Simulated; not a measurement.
Isolated molecules relaxed with PBE0-D4/def2-TZVP; ΔE leaves out vibrations. CCSD(T)/CBS is the MP2 limit (def2-TZVPP, def2-QZVPP) plus CCSD(T) − MP2 in def2-TZVPP, frozen cores. This one scheme is used for every species. DFT in def2-TZVPP. B3LYP here is the variant with VWN-RPA as its local correlation; programs differ in this. HSE06 is defined as in plane-wave codes. Each species was taken in one conformer, which may not be the lowest.

Reaction (substitution at a C–N bond): `NC1=C(O)C1` + H–F → `OC1=C(F)C1` + NH₃

`NC1=C(O)C1`:

Z-matrix (Å, degrees):
```
C
C 1 1.485
C 1 1.507 2 51.0
H 1 1.099 2 120.5 3 104.6
H 1 1.096 2 120.5 3 -105.2
O 2 1.343 1 144.4 3 -166.1
N 3 1.371 1 140.1 2 166.1
H 6 0.961 2 108.2 1 -28.7
H 7 1.009 3 113.9 1 -179.4
H 7 1.009 3 113.8 1 51.4
```

H–F:

Cartesian coordinates in Å:
```
F -0.101 -0.262 0.364
H 0.101 0.262 -0.364
```

`OC1=C(F)C1`:

Cartesian coordinates in Å:
```
O -0.534 1.132 -1.354
C -0.061 0.311 -0.424
C 0.801 -0.435 0.163
F 2.001 -0.969 0.231
C -0.514 -0.364 0.848
H 0.152 1.296 -2.011
H -1.214 -1.204 0.788
H -0.631 0.233 1.758
```

NH₃:

Z-matrix (Å, degrees):
```
N
H 1 1.013
H 1 1.013 2 107.1
H 1 1.013 2 107.1 3 -114.5
```

```csv
level,ΔE (kJ/mol),difference from CCSD(T)/CBS
LDA (SPW92),56.7,-1.7
PBE-D4,51.8,-6.6
revPBE-D4,54.6,-3.8
BLYP-D4,48.4,-10.0
r2SCAN-D4,50.2,-8.2
B97M-V,43.6,-14.8
PBE0-D4,56.2,-2.2
B3LYP-D4,51.7,-6.7
r2SCANh-D4,52.2,-6.2
r2SCAN0-D4,54.9,-3.5
BHLYP-D4,53.4,-5.0
CAM-B3LYP-D4,50.0,-8.4
ωB97X-V,48.8,-9.6
ωB97M-V,49.8,-8.6
B2PLYP,51.6,-6.8
PBE-QIDH,59.1,0.7
PBE,48.7,-9.7
revPBE,45.8,-12.6
BLYP,41.8,-16.6
r2SCAN,49.4,-9.0
PBE0,53.5,-4.9
B3LYP,46.8,-11.6
r2SCAN0,53.9,-4.5
HSE06,53.6,-4.8
BHLYP,49.8,-8.6
CAM-B3LYP,47.2,-11.2
LC-ωPBE,51.7,-6.7
HF/def2-SVP,47.3,-11.1
MP2/def2-SVP,57.6,-0.8
CCSD/def2-SVP,49.4,-9.0
HF/def2-TZVPP,45.8,-12.6
MP2/def2-TZVPP,64.2,5.8
SCS-MP2/def2-TZVPP,57.0,-1.4
CCSD/def2-TZVPP,53.6,-4.8
CCSD(T)/def2-TZVPP,54.0,-4.4
HF/def2-QZVPP,46.0,-12.4
MP2/def2-QZVPP,66.8,8.4
SCS-MP2/def2-QZVPP,59.6,1.2
HF/CBS(def2),46.0,-12.4
CCSD/CBS(def2),58.0,-0.4
CCSD(T)/CBS,58.4,0
```

Largest T1 diagnostic among the species: 0.012.

At CCSD(T), def2-SVP lies −9.5 kJ/mol from the extrapolated value and def2-TZVPP −4.4 kJ/mol. From BLYP to BHLYP (50 % exact exchange), in def2-TZVPP and without D4, ΔE moves by +8.0 kJ/mol. Leaving LDA and LC-ωPBE aside and taking each functional with its dispersion term where it has one, the values spread over 15.5 kJ/mol, from B97M-V to PBE-QIDH. LDA lies +8.0 kJ/mol from PBE without D4.

CCSD(T)/CBS has its own doubt, a few kJ/mol and more with outer-core shells, so smaller differences from it don't rank the levels.

Wall-clock times of runs on species here (2 to 10 atoms): revPBE-D4/def2-TZVPP single point (4 runs), 0.15 to 2.8 s each; BHLYP-D4/def2-TZVPP single point (4 runs), 0.2 to 4.2 s each; r2SCAN0-D4/def2-TZVPP single point (4 runs), 0.45 to 6.5 s each; r2SCAN-D4/def2-TZVPP single point (4 runs), 0.5 to 7 s each; wB97M-V/def2-TZVPP single point (4 runs), 0.55 to 15 s each; PBE0-D4/def2-TZVP vibrational analysis (4 runs), 1.2 s to 3.5 min each. They ran on 2 threads of various AMD EPYC and Intel Xeon processors (where recorded). Some hosts were shared with other jobs. The program was a development build.
